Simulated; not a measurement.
Compare A (`C=COC(C)C`) with its isomer B (`CC(C)=C(C)O`).

Calculated with an electronic-structure code (gas phase, PBE0-D4/def2-TZVP geometries, no zero-point term in ΔE). CBS: MP2 limit from def2 TZ/QZ plus the TZ coupled-cluster correction, frozen cores. DFT in def2-TZVPP. B3LYP here is the variant with VWN-RPA as its local correlation; programs differ in this. One conformer a species, not always the lowest.

(1) Which is lower in electronic energy at CCSD(T)/CBS, and by how much? (An estimate is asked.)

(2) Give E(B) − E(A) in kcal/mol with B2PLYP, PBE0-D4, LDA (SPW92), HF/def2-TZVPP, BLYP-D4, CCSD(T)/def2-SVP, B3LYP. (Estimate.)

(3) Does the order hold for the free energy at 298.15 K (harmonic terms from PBE0-D4)? (An estimate is asked.)

Largest T1 diagnostic: 0.012.

Results:

(1) The program gave: B, by 10.0 kcal/mol.

(2) Computed: B2PLYP -9.6, PBE0-D4 -11.5, LDA (SPW92) -12.4, HF/def2-TZVPP -6.9, BLYP-D4 -9.1, CCSD(T)/def2-SVP -9.2, B3LYP -9.4. None reverses the order clearly.

(3) Computed: Yes: G(B) − G(A) = -11.4 kcal/mol, for one conformer each.

Leaving LDA and LC-ωPBE aside and taking each functional with its dispersion term where it has one, the values, not all of them listed here, spread over 2.5 kcal/mol, from HSE06-D4 to CAM-B3LYP-D4. LDA lies −1.1 kcal/mol from PBE without D4. At CCSD(T), def2-SVP lies +0.8 kcal/mol from the extrapolated value and def2-TZVPP +0.3 kcal/mol.

Wall-clock times of runs on species here (16 atoms): CAM-B3LYP-D4/def2-TZVPP single point (2 runs), 3 to 4.9 s each; PBE0-D4/def2-TZVPP single point (2 runs), 2.1 to 9 s each; B3LYP-D4/def2-TZVPP single point (2 runs), 2.9 to 8.5 s each; PBE0-D4/def2-TZVP vibrational analysis (2 runs), 2.3 to 2.5 min each. They ran on one NVIDIA H100 GPU, with 2 threads of AMD EPYC 7R13. The hosts and some GPUs were shared with other jobs. The program was a development build.
